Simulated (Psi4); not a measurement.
# CH4BN (SMILES [BH3-][N+]#C) at B3LYP/aug-cc-pVDZ (sweep point 3)

What is the vertical ionisation energy of CH4BN at B3LYP/aug-cc-pVDZ (sweep point 3)? 

The results are computed with Psi4 1.11.

4 further runs of the same task are left out: 4 set aside as unsound or not needed.

**1. Starting point**

CH4BN has 7 atoms, charge 0, and is taken as a singlet. SMILES: `[BH3-][N+]#C`. The coordinates come from a GFN2-xTB relaxation.

Bond lengths: B1–N2 1.446 Å, N2–C3 1.149 Å, B1–H4 1.191 Å, B1–H5 1.191 Å, B1–H6 1.191 Å, C3–H7 1.052 Å. Angles: B1–N2–C3 179.8°, N2–B1–H4 105.9°, N2–B1–H5 105.9°, N2–B1–H6 105.8°, N2–C3–H7 179.8°, H4–B1–H5 112.8°, H4–B1–H6 112.8°, H5–B1–H6 112.8°.

**2. The energy at B3LYP/aug-cc-pVDZ (sweep point 3)**

File ch4bn.py:

```python
import psi4

psi4.set_memory(1600000000)
psi4.set_num_threads(1)
psi4.core.set_output_file('ch4bn.out', False)

mol = psi4.geometry("""
0 1
B     -0.679270     0.619350    -0.271430
N      0.343100    -0.317340     0.137940
C      1.158210    -1.058740     0.463380
H     -1.600190    -0.041380    -0.638300
H     -0.196850     1.266380    -1.147890
H     -0.931780     1.266950     0.696120
H      1.906790    -1.735220     0.760180
units angstrom
symmetry c1
""")

psi4.set_options({
    'basis': 'aug-cc-pVDZ',
    'puream': True,
    'scf_type': 'pk',
    'dft_radial_points': 99,
    'dft_spherical_points': 590,
    'd_convergence': 0.0001,
    'e_convergence': 0.0001,
})

energy_value, wavefunction = psi4.energy('b3lyp', return_wfn=True)
print(f'b3lyp energy: {energy_value:.10f} Eh')
```

The run is started by

```bash
$ python ch4bn.py
```

ch4bn.out, cut to the lines that bear on the results:

```text
[...]
  Running in c1 symmetry.
[...]
  Nuclear repulsion =   59.851435501977981
[...]
  Multiplicity = 1
[...]
  Nalpha       = 11
  Nbeta        = 11
[...]
    Number of basis functions: 105
[...]
   @RKS iter   1:  -119.72556972201657   -3.41338e-01   7.50589e-03 ADIIS/DIIS
[...]
   @RKS iter   6:  -120.07614482568277   -2.84655e-05   1.71795e-05 DIIS
[...]
    Orbital Energies [Eh]
    ---------------------
    Doubly Occupied:
       1A    -14.435810     2A    -10.297856     3A     -6.687711
       4A     -1.005286     5A     -0.683916     6A     -0.616600
       7A     -0.449486     8A     -0.449460     9A     -0.399457
      10A     -0.291556    11A     -0.291516
[...]
  @RKS Final Energy:  -120.07614482568277
   => Energetics <=
    Nuclear Repulsion Energy =             59.8514355019779813
    One-Electron Energy =                -278.2398609323669234
    Two-Electron Energy =                 112.7547372589369132
    DFT Exchange-Correlation Energy =     -14.4424566542307531
    Empirical Dispersion Energy =           0.0000000000000000
    VV10 Nonlocal Energy =                  0.0000000000000000
    Total Energy =                       -120.0761448256827748
[...]
 Multipole Moments:
 ------------------------------------------------------------------------------------
     Multipole            Electronic (a.u.)      Nuclear  (a.u.)        Total (a.u.)
 ------------------------------------------------------------------------------------
 L = 1.  Multiply by 2.5417464519 to convert [e a0] to [Debye]
 Dipole X            :          2.3109441           -0.8313729            1.4795712
 Dipole Y            :         -2.1188425            0.7708137           -1.3480288
 Dipole Z            :          0.9249956           -0.3347067            0.5902889
 Magnitude           :                                                    2.0868047
[...]
```

The script printed:

```text
b3lyp energy: -120.0761448257 Eh
```

Run time: 15 s. Hardware: 1 thread of Intel Xeon Platinum 8488C (Sapphire Rapids), shared host; peak memory 0.67 GiB.

**3. The doublet cation, same level**

File run.py:

```python
import psi4

psi4.set_memory('1600 MB')
psi4.set_num_threads(1)
psi4.core.set_output_file('ch4bn.out', False)

geom = psi4.geometry("""
1 2
B     -0.679270     0.619350    -0.271430
N      0.343100    -0.317340     0.137940
C      1.158210    -1.058740     0.463380
H     -1.600190    -0.041380    -0.638300
H     -0.196850     1.266380    -1.147890
H     -0.931780     1.266950     0.696120
H      1.906790    -1.735220     0.760180
units angstrom
symmetry c1
""")

psi4.set_options({
    'basis': 'aug-cc-pVDZ',
    'reference': 'uks',
    'puream': True,
    'scf_type': 'pk',
    'dft_radial_points': 99,
    'dft_spherical_points': 590,
    'd_convergence': 0.0001,
    'e_convergence': 0.0001,
    'maxiter': 100,
})

result = psi4.energy('b3lyp', molecule=geom)
print(f'total energy {result:.8f} hartree = {result * 27.211386:.5f} eV')
for k, v in sorted(psi4.core.scalar_variables().items()):
    print(f'{k:45s} {v:18.10f}')
```

The run is started by

```bash
$ python run.py
```

ch4bn.out, cut to the lines that bear on the results:

```text
[...]
  Running in c1 symmetry.
[...]
  Nuclear repulsion =   59.851435501977981
[...]
  Multiplicity = 2
[...]
  Nalpha       = 11
  Nbeta        = 10
[...]
    Number of basis functions: 105
[...]
   @UKS iter   1:  -119.50049286275477   -1.16261e-01   5.71106e-03 ADIIS/DIIS
[...]
   @UKS iter   6:  -119.68563267770605   -6.89494e-05   4.44302e-05 DIIS
[...]
   @S^2 Observed:                7.581038109E-01
[...]
    Orbital Energies [Eh]
    ---------------------
    Alpha Occupied:
       1A    -14.676374     2A    -10.564053     3A     -7.001904
       4A     -1.256474     5A     -0.942519     6A     -0.857643
       7A     -0.717091     8A     -0.708420     9A     -0.690394
      10A     -0.614468    11A     -0.561493
    Alpha Virtual:
      12A     -0.288281    13A     -0.278044    14A     -0.167975
      15A     -0.157762    16A     -0.114357    17A     -0.110405
      18A     -0.108313    19A     -0.092585    20A     -0.087442
      21A     -0.079590    22A     -0.069629    23A     -0.069208
      24A     -0.034876    25A     -0.027121    26A     -0.011362
[...]
  @UKS Final Energy:  -119.68563267770605
   => Energetics <=
    Nuclear Repulsion Energy =             59.8514355019779813
    One-Electron Energy =                -272.4142030767836786
    Two-Electron Energy =                 107.0629727045858743
    DFT Exchange-Correlation Energy =     -14.1858378074862443
    Empirical Dispersion Energy =           0.0000000000000000
    VV10 Nonlocal Energy =                  0.0000000000000000
    Total Energy =                       -119.6856326777060531
[...]
 Multipole Moments:
 ------------------------------------------------------------------------------------
     Multipole            Electronic (a.u.)      Nuclear  (a.u.)        Total (a.u.)
 ------------------------------------------------------------------------------------
 L = 1.  Multiply by 2.5417464519 to convert [e a0] to [Debye]
 Dipole X            :          1.3729526           -0.8313729            0.5415798
 Dipole Y            :         -1.2761154            0.7708137           -0.5053017
 Dipole Z            :          0.2563062           -0.3347067           -0.0784006
 Magnitude           :                                                    0.7448390
[...]
```

The script printed:

```text
total energy -119.68563268 hartree = -3256.81195 eV
CURRENT ENERGY                                   -119.6856326777
CURRENT REFERENCE ENERGY                         -119.6856326777
DD SOLVATION ENERGY                                 0.0000000000
DFT FUNCTIONAL TOTAL ENERGY                      -119.6856326777
DFT TOTAL ENERGY                                 -119.6856326777
DFT VV10 ENERGY                                     0.0000000000
DFT XC ENERGY                                     -14.1858378075
GRID ELECTRONS ALPHA                               11.0000001988
GRID ELECTRONS BETA                                10.0000001950
GRID ELECTRONS TOTAL                               21.0000003938
NUCLEAR REPULSION ENERGY                           59.8514355020
ONE-ELECTRON ENERGY                              -272.4142030768
PCM POLARIZATION ENERGY                             0.0000000000
PE ENERGY                                           0.0000000000
SCF ITERATION ENERGY                             -119.6856326777
SCF ITERATIONS                                      6.0000000000
SCF TOTAL ENERGY                                 -119.6856326777
TWO-ELECTRON ENERGY                               107.0629727046
XC GRID RADIAL POINTS                              99.0000000000
XC GRID SPHERICAL POINTS                          590.0000000000
XC GRID TOTAL POINTS                           393252.0000000000
```

Wall time 21 s (1 thread of Intel Xeon Platinum 8488C (Sapphire Rapids), shared host); peak memory 0.67 GiB.

**4. Summary of results**

Level: B3LYP/aug-cc-pVDZ (sweep point 3).

| quantity | value |
| --- | --- |
| singlet CH4BN: total energy | -120.07614 Eh |
| singlet CH4BN: dipole moment | 5.30 D |
| singlet CH4BN: HOMO energy | -7.93 eV |
| singlet CH4BN: LUMO energy | -1.44 eV |
| singlet CH4BN: HOMO–LUMO gap | 6.50 eV |
| doublet cation: total energy | -119.68563 Eh |
| doublet cation: HOMO energy (highest over α and β) | -14.94 eV |
| doublet cation: LUMO energy (lowest over α and β) | -13.34 eV |
| doublet cation: ⟨S²⟩ | 0.758 |
| vertical ionisation energy (to the doublet cation) | 10.626 eV |

What this shows: The vertical ionisation energy comes to 10.63 eV (1025 kJ/mol). The negative HOMO energy of the first species, 7.93 eV, lies 2.69 eV below that difference.
